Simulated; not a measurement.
The input, for the program:

```yaml
crystal:
  periodic: [false, false, false]
  atoms:
    - {symbol: Si, position_ang: [0.000000, 0.000000, 1.639800]}
    - {symbol: N, position_ang: [0.000000, 0.000000, -0.021300]}
    - {symbol: Si, position_ang: [0.000000, 0.000000, -1.618500]}
basis:
  gaussian: {orbitals: def2-mTZVP}
magnetization: {spin_polarized: false, initial_magnetization: 1}
correlation: {method: sc_nevpt2, electrons: outside_noble_gas, active_space: {window: {electrons: 3, orbitals: 3}, states: [{multiplicity: 2, weights: [1, 1]}], root: 5}}
```

```sh
$ dft run in.yaml --threads 1 --pin off --events-out ev --progress --plain --max-ram 2393MiB
```

Problem. How does this run end?

Solution. Refused. The input was made wrong on purpose (root beyond the states), so the run isn't a sound calculation of what was asked.
```
Error: the active space averages no state 5, counted from zero
```

The run behind this (3 atoms in its input) lasted 0.03 s of wall time on one thread of Intel Xeon 6975P-C. The host was shared, so the time is rough. The program was a development build.
